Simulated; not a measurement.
Input for the program: R-B2PLYP/def2-TZVPPD on ClF (SMILES FCl) with ghost functions. Files ending in .json are basis or fitting sets from the Basis Set Exchange.

Input:
```yaml
crystal:
  periodic: [false, false, false]
  atoms:
    - {symbol: F, position_ang: [0.38844905, -0.50245877, 3.96601233]}
    - {symbol: Cl, position_ang: [0.08508484, -0.09257964, 2.37571159]}
basis:
  gaussian:
    orbitals: def2-TZVPPD.json
    ghost_atoms:
      - {symbol: O, position_ang: [-0.32912048, 0.46415497, 0.02710747]}
      - {symbol: H, position_ang: [-0.71488718, -0.33334068, -0.35451210]}
      - {symbol: H, position_ang: [0.54676287, 0.55023295, -0.36768104]}
hamiltonian:
  xc: {name: B2PLYP}
magnetization: {spin_polarized: false}
correlation: {electrons: outside_noble_gas}
scf: {lower_state_search: off}
```

It printed:

```
WARN dft: RAYON_NUM_THREADS=2 ignored (pool sized by the plan → 2); use --threads N
Functional definition: B2PLYP
these checks for a lower state are left out or cut short: stability, starts, cluster_reference, orbital_swaps, neighbouring_geometries, increment
integrals: 0.18 GiB planned
993 factors; integrals over basis functions are off by at most 8.8e-4 eV
mean field: 0.59 GiB planned
mean field evaluation 1: about -15229.2763 eV, gradient 2.2e1 eV
mean field evaluation 2: about -15229.2770 eV, gradient 2.2e1 eV
mean field evaluation 4: about -15229.9323 eV, gradient 3.5e0 eV
mean field evaluation 8: about -15229.9502 eV, gradient 1.2e-2 eV
mean field evaluation 16: about -15229.9502 eV, gradient 5.3e-6 eV
mean field -15229.95024254 eV, -559.6903481821 hartree, gradient 5.3e-6 eV, S^2 0.000000; 0 other end points of the search recorded, 0 dependent functions left out
6 core orbitals not correlated
reference -15229.95038089 eV, -559.6903532665 hartree; 7, 7 occupied and 152, 152 virtual orbitals, 993 factors
second order -14.85167302 eV of doubles, -0.00000000 eV of singles
Total energy: -15233.96033260 eV, -559.8377162740 hartree
Checks for a lower state left out: stability, starts, cluster_reference, orbital_swaps, neighbouring_geometries, increment
```

The calculation finished and met its thresholds.

Cost: around 2.2 core-seconds (rough).
